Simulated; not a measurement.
Interaction energy ladder

The pair of H3O⁺ (SMILES [OH3+], atoms 1–4) and OCS (SMILES O=C=S, atoms 5–7), both closed shells, in one local arrangement (a lower one may exist), relaxed at PBE0-D4/def2-TZVP:

```xyz
7
angstrom
O 0.1824 -0.3067 -1.5211
H -0.0404 -0.0385 -0.5291
H 0.3865 0.4525 -2.0922
H -0.4887 -0.8791 -1.9287
O -0.3778 0.3444 0.7847
C -0.0370 0.2590 1.9111
S 0.3750 0.1683 3.3755
```

Basis: def2-TZVPPD, with def2-QZVPPD for the basis limit; cores frozen in the correlated methods. B3LYP uses VWN-RPA correlation. Extrapolation: Hartree–Fock as exp(−7.88 √X), correlation as X^−2.97. Interaction energies count from these two fragments, frozen as in the pair, with the counterpoise correction; negative means bound.

Q: What is the interaction energy by CCSD(T) at an estimated basis limit (MP2 extrapolated from triple and quadruple zeta, plus CCSD(T) − MP2 in triple zeta)? (To be estimated.)

A: By the calculation: -23.35 kcal/mol. Hartree–Fock alone gives -21.19 kcal/mol at the basis limit. It counts from the two fragments frozen as in the pair.

The same quantity by other methods in triple zeta, and each one's difference from that estimate:
```csv
method,E_int (kcal/mol),difference
PBE-D4,-24.83,-1.48
revPBE-D4,-23.40,-0.05
BLYP-D4,-24.56,-1.21
r2SCAN-D4,-24.31,-0.96
B97M-V,-23.24,0.11
PBE0-D4,-24.86,-1.51
B3LYP-D4,-25.00,-1.64
HSE06-D4,-24.84,-1.49
wB97X-V,-23.45,-0.10
wB97M-V,-23.79,-0.44
B2PLYP,-23.50,-0.14
HF,-21.07,2.28
MP2,-22.26,1.09
CCSD,-22.37,0.98
CCSD(T),-22.65,0.70
```
Differences are method less estimate.

Q: Which atoms make the shortest contact between the fragments?

A: H2 and O5, 1.41 Å apart.

Energy to bend the free fragments (PBE0-D4 minima) into their shapes in the pair, CCSD(T)/def2-TZVPPD: H3O⁺ 2.67 kcal/mol; OCS 1.26 kcal/mol. This must be added to the interaction energy to get the binding energy from relaxed fragments.

Basis-set superposition shift (counterpoise-corrected less uncorrected): CCSD(T) 1.04; MP2 1.06; HF 0.08; PBE0-D4 0.09; wB97M-V 0.08 kcal/mol.

T1 diagnostic: at most 0.021.

For scale, one of the runs: CCSD(T)/def2-TZVPPD, 219 basis functions, launched by `dft run in.yaml --threads 4 --pin off --events-out ev --progress --plain --max-ram 9574MiB`. Time: 48 s of wall clock on 4 CPU threads of an Arm Neoverse V1; the host was shared. Peak host memory: 3.4 GiB.
